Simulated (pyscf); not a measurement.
H₂N–BH–NH₂ → HB=NH + ammonia (NH₃), an elimination (singlet surface; B–N, H–N broken, H–N formed). Structures and frequencies: ωB97X-D3(BJ)/def2-SVP in PySCF. Correlated levels are frozen-core, on RHF or UHF. ΔMP2 is the change of the MP2 total energy from the triple- to the quadruple-zeta basis. Energies in kJ/mol from the reactant's lowest minimum found.

Small-basis levels: PySCF, no dispersion term, spherical d functions. 

Question: Quick MP2/6-31G* single points give ΔE‡ = 245.8 kJ/mol and ΔE = +223.3 kJ/mol. What does CCSD(T)/def2-TZVPP + ΔMP2(QZVPP) give, and how far is the quick result from it?

Answer: CCSD(T)/def2-TZVPP + ΔMP2(QZVPP) gives ΔE‡ = 249.1 kJ/mol and ΔE = +225.7 kJ/mol. MP2/6-31G* lies 3.3 kJ/mol under it in the barrier and 2.4 kJ/mol under it in the reaction energy, so on this step it holds to within 12.6 kJ/mol. CCSD(T)/def2-TZVPP + ΔMP2(QZVPP) has limits of its own. On the reactant side the descent ends in another minimum, of other shape or electronic state, 59.5 kJ/mol over the lowest minimum found and 195.9 kJ/mol under the saddle at ωB97X-D3(BJ). On the product side the descent ends in an adduct with a B–N contact, 41.5 kJ/mol under the separated species and 54.5 kJ/mol under the saddle at ωB97X-D3(BJ)/def2-TZVP. What is counted as broken (B–N) persists as a longer contact in the product adduct; parting that adduct is a step of its own. This is the saddle that the search found; another between the same sides may lie lower. The CCSD(T) − MP2 part came from the unnamed code, without density fitting, on the same reference.
